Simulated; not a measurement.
A run for the program: R-PBE/def2-TZVPPD on H2O (SMILES O) with ghost functions, monomers drawn apart or pushed together. Files ending in .json are basis or fitting sets from the Basis Set Exchange.

Input:
```yaml
crystal:
  periodic: [false, false, false]
  atoms:
    - {symbol: O, position_ang: [-0.36639747, 0.64798322, 4.89879270]}
    - {symbol: H, position_ang: [-0.74167079, 0.67333766, 4.00081616]}
    - {symbol: H, position_ang: [-0.46559672, -0.26289208, 5.19112989]}
basis:
  gaussian:
    orbitals: def2-TZVPPD.json
    ghost_atoms:
      - {symbol: N, position_ang: [-1.07292101, 0.40476374, 0.50212133]}
      - {symbol: Se, position_ang: [0.39155693, -0.45012421, -0.29184315]}
      - {symbol: H, position_ang: [-1.14490648, 1.36278812, 0.18172996]}
      - {symbol: H, position_ang: [-1.93319109, -0.08622279, 0.29239135]}
      - {symbol: H, position_ang: [-0.03128953, -0.39510186, -1.71329138]}
hamiltonian:
  xc: {name: PBE}
scf: {lower_state_search: off}
```

The head of its log:

```
WARN dft: RAYON_NUM_THREADS=1 ignored (pool sized by the plan → 1); use --threads N
Functional definition: PBE
these checks for a lower state are left out or cut short: stability, starts, cluster_reference, orbital_swaps, neighbouring_geometries, increment
integrals: 0.11 GiB planned
1050 factors; their error is unknown
mean field: 0.81 GiB planned
mean field evaluation 1: about -2072.8750 eV, gradient 6.0e1 eV
mean field evaluation 2: about -2042.3552 eV, gradient 1.3e2 eV
```

**Question.** What total energy does the run end on?

**Answer.** -76.3836 hartree.
